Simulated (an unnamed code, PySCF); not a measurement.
Gas-phase reaction in SMILES: ClC(Cl)=C(Cl)Cl + 4 C (CH4) → C=C (C2H4) [ethene] + 4 CCl (CH3Cl)
Geometries: B3LYP-D3(BJ)/def2-TZVP minima from the unnamed code. Unstable Hartree-Fock reference: ClC(Cl)=C(Cl)Cl.

Wanted: bond separation energy (enthalpy at 298 K, with B3LYP-D3(BJ) rigid-rotor harmonic-oscillator terms from PySCF), in kcal/mol. Cores are frozen in the correlated levels unless marked. Spin-orbit coupling is left out. No relativistic terms. Basis-set limits of correlation are two-point, X^-3; Hartree-Fock from the larger set. The bracket is a focal-point correction in the basis named.

From measured enthalpies of formation at 298 K: 7.8 kcal/mol (ClC(Cl)=C(Cl)Cl -3.0, G2/97 table; C (CH4) -17.8, ATcT 1.112; C=C (C2H4) 12.6, ATcT 1.112; CCl (CH3Cl) -19.7, ATcT 1.112). It holds spin-orbit effects, which the calculations lack, and core correlation, which the frozen-core levels lack. This is an older compilation, not checked against later work.

```csv
level,program,bond separation energy (kcal/mol),error against measurement
HF/cc-pV(T+d)Z,unnamed code,-9.1,-16.9
BLYP-D4/def2-TZVPD,unnamed code + dftd4,12.7,4.9
revPBE-D3(BJ)/def2-TZVPD,unnamed code + dftd3,13.4,5.6
B3LYP-D4/def2-TZVPD,unnamed code + dftd4,9.6,1.8
PBE0/STO-3G,unnamed code,6.9,-0.9
BHLYP-D4/def2-TZVPD,unnamed code + dftd4,5.0,-2.8
TPSSh-D4/def2-TZVPD,PySCF + dftd4,9.9,2.1
M06-2X/def2-TZVPD,PySCF,7.3,-0.5
CAM-B3LYP/def2-TZVPD,unnamed code,5.3,-2.5
RI-MP2/aug-cc-pV(T+d)Z,unnamed code,14.1,6.3
RI-MP2/cc-pV(T+d)Z,unnamed code,15.1,7.3
CCSD/6-31G*,unnamed code,5.9,-1.9
CCSD/cc-pV(T+d)Z,unnamed code,5.1,-2.7
"RI-MP2/CBS(aug-cc-pV(T+d)Z,aug-cc-pV(Q+d)Z)+[CCSD(T)-MP2]/aug-cc-pV(D+d)Z",unnamed code,9.7,1.9
"RI-MP2/CBS(cc-pV(T+d)Z,cc-pV(Q+d)Z)+[CCSD(T)-MP2]/cc-pV(T+d)Z",unnamed code,8.9,1.1
```
